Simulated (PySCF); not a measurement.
# BH2F (SMILES BF) at CCSD(T)/cc-pVDZ

Aim: the vertical singlet–triplet gap of BH2F at CCSD(T)/cc-pVDZ, from 2 runs. The job is set up through a Python script.

The calculation is run with PySCF 2.14.0.

## (1) Starting point

BH2F: 4 atoms, total charge 0, spin state singlet. As SMILES, `BF`. The shape is that of a PBE0-D4/def2-TZVP optimisation.

Bond lengths: B1–F2 1.317 Å, B1–H3 1.197 Å, B1–H4 1.198 Å. Angles: F2–B1–H3 117.8°, F2–B1–H4 117.8°, H3–B1–H4 124.4°.

## (2) A single-point energy at CCSD(T)/cc-pVDZ

The input, calc.py:

```python
from pyscf import gto, scf, cc

system = gto.M(
    atom='''
B     -0.051590    -0.007559    -0.058204
F      2.005377    -0.560682     1.228133
H     -1.913348    -1.226621     0.351867
H      0.064629     1.681100    -1.560158
''',
    max_memory=1860,
    verbose=3,
    basis='cc-pvdz',
    unit='bohr',
)

hf = scf.RHF(system)
hf.conv_tol = 1e-10
hf.kernel()
if not hf.converged:
    hf = hf.newton().run(hf.mo_coeff, hf.mo_occ)

mycc = cc.CCSD(hf, frozen=2)
mycc.kernel()
e_t = mycc.ccsd_t()
e_tot = mycc.e_tot + e_t
print('E = %.10f Eh' % e_tot)
```

Run with:

```bash
OMP_NUM_THREADS=1 python calc.py
```

Standard output:

```text
converged SCF energy = -125.324997216192
E(CCSD) = -125.6182889365181  E_corr = -0.2932917203263734
CCSD(T) correction = -0.00506964281181698
E = -125.6233585793 Eh
```

It took 0.64 s on 1 thread of Intel Xeon 6975P-C (Granite Rapids), shared host; peak memory 0.12 GiB.

## (3) The triplet, same level

The input, input.py:

```python
from pyscf import gto, cc

system = gto.M(
    atom='B -0.027300 -0.004000 -0.030800; F 1.061200 -0.296700 0.649900; H -1.012500 -0.649100 0.186200; H 0.034200 0.889600 -0.825600',
    basis='cc-pvdz',
    spin=2,
    verbose=4,
    charge=0,
    max_memory=1860,
)

mf = system.UHF()
mf.conv_tol = 1e-10
mf.kernel()
if not mf.converged:
    mf = mf.newton().run(mf.mo_coeff, mf.mo_occ)

mycc = cc.CCSD(mf, frozen=2)
mycc.kernel()
e_t = mycc.ccsd_t()
e_final = mycc.e_tot + e_t
print('Final energy', e_final)
```

Run with:

```bash
OMP_NUM_THREADS=1 python input.py
```

Standard output:

```text
PySCF version 2.14.0

[INPUT] num. atoms = 4
[INPUT] num. electrons = 16
[INPUT] charge = 0
[INPUT] spin (= nelec alpha-beta = 2S) = 2
[INPUT] symmetry False subgroup None
[INPUT] Mole.unit = angstrom
[INPUT] Symbol           X                Y                Z      unit          X                Y                Z       unit  Magmom
[INPUT]  1 B     -0.027300000000  -0.004000000000  -0.030800000000 AA   -0.051589523201  -0.007558904498  -0.058203564637 Bohr   0.0
[INPUT]  2 F      1.061200000000  -0.296700000000   0.649900000000 AA    2.005377363388  -0.560681741158   1.228133008355 Bohr   0.0
[INPUT]  3 H     -1.012500000000  -0.649100000000   0.186200000000 AA   -1.913347701122  -1.226621227455   0.351867004394 Bohr   0.0
[INPUT]  4 H      0.034200000000   0.889600000000  -0.825600000000 AA    0.064628633460   1.681100360413  -1.560157888441 Bohr   0.0

[... 27 lines left out ...]
WARN: HOMO 0.0283618366214293 >= LUMO -0.351593900636216
[... 50 lines left out ...]
converged SCF energy = -125.099828125756  <S^2> = 2.0177136  2S+1 = 3.0117859
[... 12 lines left out ...]
Init t2, MP2 energy = -0.276169201988051
[... 15 lines left out ...]
UCCSD converged
[... 2 lines left out ...]
Final energy -125.40185043863578
```

Run time: 1.4 s. Hardware: 1 thread of Intel Xeon 6975P-C (Granite Rapids), shared host; peak memory 0.19 GiB.

## (4) Summary of results

At CCSD(T)/cc-pVDZ, 2 core orbitals frozen:

```
                                                           quantity          value
                                              singlet: total energy  -125.62336 Eh
                      singlet: dipole moment (Hartree–Fock density)         0.97 D
                       singlet: HOMO energy (Hartree–Fock orbitals)      -13.18 eV
                       singlet: LUMO energy (Hartree–Fock orbitals)        2.74 eV
                     singlet: HOMO–LUMO gap (Hartree–Fock orbitals)       15.92 eV
               singlet: correlation energy (2 core orbitals frozen)     -298.4 mEh
                                            singlet: (T) correction      -5.07 mEh
                                             singlet: T1 diagnostic          0.015
                                              triplet: total energy  -125.40185 Eh
                      triplet: dipole moment (Hartree–Fock density)         1.67 D
triplet: HOMO energy (Hartree–Fock orbitals) (highest over α and β)       -6.91 eV
 triplet: LUMO energy (Hartree–Fock orbitals) (lowest over α and β)       -2.92 eV
               triplet: correlation energy (2 core orbitals frozen)     -302.0 mEh
                                            triplet: (T) correction      -6.76 mEh
                         triplet: ⟨S²⟩ of the reference determinant          2.018
                                             triplet: T1 diagnostic          0.028
                   vertical energy of the triplet above the singlet       6.028 eV
```

**Reading.** At this shape the triplet lies 6.03 eV (582 kJ/mol) above the singlet. The triples (singlet) make up 1.7 % of the correlation energy. Mulliken charges (triplet) of the mean-field density run from -0.17 on F2 to +0.16 on H4; they depend strongly on the basis. The triples (triplet) make up 2.2 % of the correlation energy.
